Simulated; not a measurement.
Results of PBE-D4 (PAW) for 1T (CdI2-type) TaS₂ (undistorted form, which takes a superstructure on cooling).

Rigid layers of the crystal as relaxed at this level are moved apart or together:

| run | k mesh | layer repeat (Å) | energy against free layers (meV/Å²) | gap on the mesh (eV) |
|---|---|---|---|---|
| 1 | 12×12×6 | 5.6 | -21.94 | 0.000 |
| 2 | 12×12×6 | 5.75 | -24.39 | 0.000 |
| 3 | 12×12×6 | 5.9 | -25.03 | 0.000 |
| 4 | 12×12×6 | 6.1 | -24.14 | 0.000 |
| 5 | 12×12×6 | 6.4 | -20.98 | 0.000 |
| 6 | 12×12×6 | 6.9 | -14.80 | 0.000 |
| 7 | 12×12×4 | 7.9 | -6.56 | 0.000 |
| 8 | 12×12×4 | 9.9 | -1.65 | 0.000 |

The lowest energy of these points lies at a layer repeat of 5.90 Å.

Spin–orbit coupling is not included.

The program is an electronic-structure code.
